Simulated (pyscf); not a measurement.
A first-order saddle from PySCF, ωB97X-D3(BJ)/def2-SVP:

```xyz
14

C     -2.1125     0.7396     0.9739
Al     0.0237     0.3022     0.4083
C     -0.0122    -1.1527    -0.9054
H     -2.1890     0.9652    -0.1059
H     -2.8212    -0.0548     1.2358
H     -2.2615     1.6484     1.5692
H     -0.9517     0.1364     1.7295
H     -0.3440    -0.7848    -1.8933
H      0.9853    -1.6005    -1.0533
H     -0.6938    -1.9665    -0.6069
C      0.8745     2.0503     0.1567
H      0.6504     2.7456     0.9826
H      1.9726     1.9678     0.0877
H      0.5328     2.5248    -0.7810
```
Charge 0, spin multiplicity 2.

Surface: doublet, charge 0. Lowest wavenumbers (cm⁻¹): 1226i, 51, 94, 100, 139.

Q: What reaction is this the transition state of?

A: methyl (CH₃•) + H₃C–AlH–CH₃ ⇌ methane (CH₄) + [H₃C–Al–CH₃]•, a hydrogen abstraction read from left to right: Al–H broken and C–H formed. At ωB97M-D3(BJ)/def2-TZVP it lies +0.05 eV from the left side and +1.02 eV from the right (each side as separated species at their lowest structures found). On the reactant side the descent ends in a bound adduct, 0.40 eV under the separated species and 0.38 eV under the saddle at ωB97X-D3(BJ)/def2-TZVP. At the saddle there is also a short Al–C contact, which the separated species on either side lack. One saddle was located; it need not be the lowest between these sides. The angle at the transferred H is 91°: a side-on saddle.
